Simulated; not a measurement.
**One shape, several levels: doublet [NH4]2+**

Aim: a comparison of 6 runs (U-r2SCAN/3-21G, U-wB97M-V/3-21G, UBLYP/3-21G, UHSE06/6-31G, UPBE/6-31G, UMP2/3-21G) of doublet [NH4]2+. 

Program for the calculation: unnamed code.

2 further runs of the same task are left out: 1 that didn't finish, 1 set aside as unsound or not needed.

## (1) The molecule

[NH4]2+: 5 atoms, total charge +2, spin state doublet. As SMILES of the parent species, `[NH4+]`. The coordinates come from a GFN2-xTB relaxation. That shape belongs to the parent species and isn't relaxed for this state.

Bond lengths: N1–H2 1.030 Å, N1–H3 1.029 Å, N1–H4 1.030 Å, N1–H5 1.030 Å. Angles: H2–N1–H3 109.5°, H2–N1–H4 109.4°, H2–N1–H5 109.5°, H3–N1–H4 109.5°, H3–N1–H5 109.4°, H4–N1–H5 109.5°.

## (2) The energy at U-r2SCAN/3-21G (run 1)

The input, run.yaml:

```yaml
crystal:
  periodic: [false, false, false]
  atoms:
    - {symbol: "N", position_ang: [0.000080, 0.000050, -0.000010]}
    - {symbol: H, position_ang: [0.455870, -0.450720, 0.805650]}
    - {symbol: H, position_ang: [-0.977900, 0.217540, 0.236550]}
    - {symbol: H, position_ang: [0.024080, -0.637350, -0.808220]}
    - {symbol: H, position_ang: [0.497880, 0.870480, -0.233970]}
basis:
  gaussian: {orbitals: 3-21G.json}
total_charge: 2
magnetization: {spin_polarized: true, initial_magnetization: 1}
hamiltonian: {xc: {name: r2SCAN}}
accuracy: high
```

The basis set 3-21G is read from a file made from the Basis Set Exchange's data (not shown).

The run is started by

```console
$ dft run run.yaml --threads 1 --pin off --max-ram 2610MiB --events-out events.jsonl --progress --plain --runs-dir runs
```

Log:

```text
Warning: RAYON_NUM_THREADS=1 ignored (pool sized by the plan → 1); use --threads N
Functional definition: r2SCAN
  name "r2SCAN"
  parameter k0 = 0.174
  parameter k1 = 0.065
  parameter a1 = 4.9479
  exchange = r2scan_x(k0 = k0, k1 = k1, a1 = a1)
  correlation = r2scan_c
338 factors; integrals over basis functions are off by at most 1.8e-8 eV
mean field evaluation 1: about -1501.4388 eV, gradient 5.5e1 eV
mean field evaluation 2: about -1501.6019 eV, gradient 5.1e1 eV
mean field evaluation 4: about -1512.4043 eV, gradient 1.8e-1 eV
mean field evaluation 8: about -1512.3880 eV, gradient 2.2e-1 eV
mean field evaluation 16: about -1512.3931 eV, gradient 1.2e-3 eV
mean field evaluation 32: about -1512.3931 eV, gradient 4.3e-8 eV
mean field evaluation 64: about -1512.3867 eV, gradient 1.1e-1 eV
mean field -1512.39308123 eV, -55.5794205984 hartree, gradient 4.3e-8 eV, S^2 0.750560; 6 other end points of the search recorded, 0 dependent functions left out
reference -1512.39308172 eV, -55.5794206164 hartree; 5, 4 occupied and 12, 13 virtual orbitals, 338 factors
Total energy: -1512.39308172 eV, -55.5794206164 hartree
```

Run time: 3.6 s. Hardware: 1 thread of Intel Xeon 6975P-C (Granite Rapids), shared host; peak memory 0.17 GiB.

## (3) A single-point energy at U-wB97M-V/3-21G (run 2)

The input, job.yaml:

```yaml
basis:
  gaussian:
    orbitals: 3-21G.json
crystal:
  periodic: [false, false, false]
  atoms:
    - symbol: N
      position_ang: [0.000080, 0.000050, -0.000010]
    - symbol: H
      position_ang: [0.455870, -0.450720, 0.805650]
    - symbol: H
      position_ang: [-0.977900, 0.217540, 0.236550]
    - symbol: H
      position_ang: [0.024080, -0.637350, -0.808220]
    - symbol: H
      position_ang: [0.497880, 0.870480, -0.233970]
total_charge: 2
magnetization:
  spin_polarized: true
  initial_magnetization: 1
hamiltonian:
  xc: {name: wB97M-V}
accuracy: high
```

The basis set 3-21G is read from a file made from the Basis Set Exchange's data (not shown).

The run is started by

```console
$ dft run job.yaml --threads 1 --pin off --max-ram 2610MiB --events-out events.jsonl --progress --plain --runs-dir runs
```

Log, shortened:

```text
Warning: RAYON_NUM_THREADS=1 ignored (pool sized by the plan → 1); use --threads N
Functional definition: wB97M-V
  name "wB97M-V"
[...]
  gx(w, u) = 1 - cx + cx01*u + cx10*w
  gss(w, u) = css00 + css04*u^4 + css10*w + css20*w^2 + css43*w^4*u^3
  gos(w, u) = cos00 + cos10*w + (cos20 + cos21*u)*w^2 + (cos60 + cos61*u)*w^6
[...]
      + integral(e_c_pw_mod_opposite_spin*gos(b97_w_opposite, b97_u_opposite)) + vv10(b, c)
338 factors; integrals over basis functions are off by at most 1.8e-8 eV
132 factors; integrals over basis functions are off by at most 7.7e-10 eV
[...]
mean field -1512.41476223 eV, -55.5802173604 hartree, gradient 8.8e-9 eV, S^2 0.750285; 4 other end points of the search recorded, 0 dependent functions left out
reference -1512.41476381 eV, -55.5802174184 hartree; 5, 4 occupied and 12, 13 virtual orbitals, 338 factors
Total energy: -1512.41476381 eV, -55.5802174184 hartree
```

Wall time 5.7 s (1 thread of Intel Xeon 6975P-C (Granite Rapids), shared host); peak memory 0.34 GiB.

Runs 3 to 5 aren't shown in full; the table further down has their settings and results.

## (4) A single-point energy at UMP2/3-21G (run 6)

The input, run.yaml:

```yaml
crystal:
  periodic: [false, false, false]
  atoms:
    - symbol: "N"
      position_ang: [0.000080, 0.000050, -0.000010]
    - symbol: H
      position_ang: [0.455870, -0.450720, 0.805650]
    - symbol: H
      position_ang: [-0.977900, 0.217540, 0.236550]
    - symbol: H
      position_ang: [0.024080, -0.637350, -0.808220]
    - symbol: H
      position_ang: [0.497880, 0.870480, -0.233970]
basis:
  gaussian: {orbitals: 3-21G.json}
accuracy: high
magnetization: {spin_polarized: true, initial_magnetization: 1}
total_charge: 2
correlation: {method: mp2, frozen_orbitals: {H: 0, "N": 1}}
```

The basis set 3-21G is read from a file made from the Basis Set Exchange's data (not shown).

The run is started by

```console
$ dft run run.yaml --threads 1 --pin off --max-ram 2610MiB --events-out events.jsonl --progress --plain --runs-dir runs
```

Log, shortened:

```text
Warning: RAYON_NUM_THREADS=1 ignored (pool sized by the plan → 1); use --threads N
Functional definition: HF
  name "HF"
[...]
338 factors; integrals over basis functions are off by at most 1.8e-8 eV
[...]
mean field -1504.58691110 eV, -55.2925491375 hartree, gradient 9.3e-9 eV, S^2 0.753363; 8 other end points of the search recorded, 0 dependent functions left out
1 core orbitals not correlated: weight in the atoms' cores, before any rotation towards them, 1.000 or more for the frozen orbitals, at most 0.000 for the correlated occupied ones
reference -1504.58691110 eV, -55.2925491375 hartree; 4, 3 occupied and 12, 13 virtual orbitals, 338 factors
second order -2.40361971 eV of doubles, -0.00000000 eV of singles
Total energy: -1506.99053081 eV, -55.3808805326 hartree
```

Run time: 0.12 s. Hardware: 1 thread of Intel Xeon 6975P-C (Granite Rapids), shared host.

## (5) The series

| run | level | frozen core orbitals | energy (Eh) | ⟨S²⟩ | wall time |
| --- | --- | --- | --- | --- | --- |
| 1 | U-r2SCAN/3-21G | – | -55.579421 | 0.751 | 3.6 s |
| 2 | U-wB97M-V/3-21G | – | -55.580217 | 0.750 | 5.7 s |
| 3 | UBLYP/3-21G | – | -55.592166 | 0.750 | 1.5 s |
| 4 | UHSE06/6-31G | – | -55.836502 | 0.750 | 1 s |
| 5 | UPBE/6-31G | – | -55.835852 | 0.750 | 1.7 s |
| 6 | UMP2/3-21G | 1 | -55.380881 | 0.753 | 0.12 s |

## (6) Summary of results

```
                                         quantity         value
                              run 6: total energy  -55.38088 Eh
run 6: correlation energy (1 core orbital frozen)     -88.3 mEh
         run 6: ⟨S²⟩ of the reference determinant         0.753
```

What this shows: Totals of different functionals can't be ranked against each other. All runs together took 14 s, the longest 5.7 s.
